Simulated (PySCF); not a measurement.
Identify the unknown among the candidates.

All candidates are C3H7N.

| technique | computed result |
| --- | --- |
| Dipole | 1.35 D [PBE0/pcSseg-1] |
| Couplings | largest of the computed one-bond spin–spin couplings (means over like bonds): 13C–1H +163.6, 13C–1H +162.2, 13C–1H +159.7, 13C–1H +137.6 (×2), 13C–13C +78.0, 15N–1H -66.4 (×2), 13C–13C +46.2, 15N–13C -5.2 Hz [B3LYP/pcJ-1, spin–dipole term left out for some pairs] |
| NMR, other nuclei | isotropic shieldings of nuclei other than C and H, by class: 230 (1 N) ppm [GIAO PBE0/pcSseg-1] |
| Rotational structure | rotational constants A, B, C: 26.690, 4.277, 4.098 GHz [GFN2-xTB] |
| 1H NMR | chemical shifts (computed TMS as zero) by class: 6.40 (1 H), 5.46 (1 H), 5.27 (1 H), 3.68 (2 H), 0.52 (2 H) ppm [GIAO PBE0/pcSseg-1] |
| 13C NMR | chemical shifts (computed TMS as zero) by class: 150.4 (1 C), 120.8 (1 C), 53.3 (1 C) ppm [GIAO PBE0/pcSseg-1] |

Gas-phase values; electronic properties from PySCF, density fitting. Levels stand in brackets. The structure is a single GFN2-xTB conformer in the gas phase; no vibrational or solvent corrections. Each NMR value is the plain mean over a class of atoms that symmetry, rotation or inversion makes alike.

Task: Which candidate is it?
A. `C=CCN`
B. `NC1CC1`
C. `C[C@@H]1CN1`

Result: A. It is `C=CCN`. Numbering: `[CH2:1]=[CH:2][CH2:3][NH2:4]`. Its formula, C3H7N, gives 1 degree of unsaturation: 0 rings and 1 π bond in the structure found. 3 carbons fall into 3 classes; from least to most shielded: alkene CH carbon [C2] (150.4 ppm), terminal =CH2 carbon [C1] (120.8 ppm), sp3 carbon bound to nitrogen [C3] (53.3 ppm). Hydrogen classes from least to most shielded: 1 H on an alkene CH carbon, C2 (6.40 ppm), 1 H on a terminal =CH2 carbon, C1 (5.46 ppm), 1 H on a terminal =CH2 carbon, C1 (5.27 ppm), 2 H on an sp3 carbon bound to nitrogen, C3 (3.68 ppm), 2 H on a primary amine nitrogen, N4 (0.52 ppm). The other shieldings belong to: 230 ppm, primary amine nitrogen [N4]. The couplings run between: +163.6 Hz, terminal =CH2 carbon [C1] and its hydrogen; +162.2 Hz, alkene CH carbon [C2] and its hydrogen; +159.7 Hz, terminal =CH2 carbon [C1] and its hydrogen; +137.6 Hz, sp3 carbon bound to nitrogen [C3] and its hydrogen (with 1 like pair); +78.0 Hz, terminal =CH2 carbon [C1] and alkene CH carbon [C2]; -66.4 Hz, primary amine nitrogen [N4] and its hydrogen (with 1 like pair); +46.2 Hz, alkene CH carbon [C2] and sp3 carbon bound to nitrogen [C3]; -5.2 Hz, primary amine nitrogen [N4] and sp3 carbon bound to nitrogen [C3]. The optimised geometry has point group C1 and is an asymmetric top.

The others, at the same levels:
- `NC1CC1` fails: it has 2 carbon classes against 3; its computed 13C shifts are 29.9 (1 C), 9.3 (2 C) ppm, 1H shifts are 2.20 (1 H), 0.50 (2 H), 0.34 (2 H), -0.03 (2 H) ppm and rotational constant A is 16.483 GHz (against 26.690 GHz).
- `C[C@@H]1CN1` fails: its computed 13C shifts are 26.3 (1 C), 25.7 (1 C), 22.9 (1 C) ppm, 1H shifts are 1.68 (1 H), 1.44 (1 H), 1.25 (1 H), 1.23 (3 H), -0.68 (1 H) ppm and rotational constant A is 17.156 GHz (against 26.690 GHz).

Each candidate is one conformer, not necessarily the lowest. Dipoles, sizes and rotational constants follow the conformer. The torsions of the flexible species, by atom-mapped SMILES:
- `[CH2:1]=[CH:2][CH2:3][NH2:4]`: C1–C2–C3–N4 -133°, H–N4–C3–C2 -179°, H–N4–C3–C2 62°
- `[NH2:1][CH:2]1[CH2:3][CH2:4]1`: H–N1–C2–C3 35°, H–N1–C2–C3 155°

Run times: 6 timed runs behind this (inputs of 11 atoms) took 5.4 to 11 s of wall time each (median 6.9 s), on one thread (processor not recorded). Of these: PBE0/pcSseg-1 NMR shielding (3 runs), 5.4 to 5.8 s each; B3LYP/pcJ-1 indirect spin-spin coupling, 11 s. The times give a sense of scale, and aren't a controlled comparison.
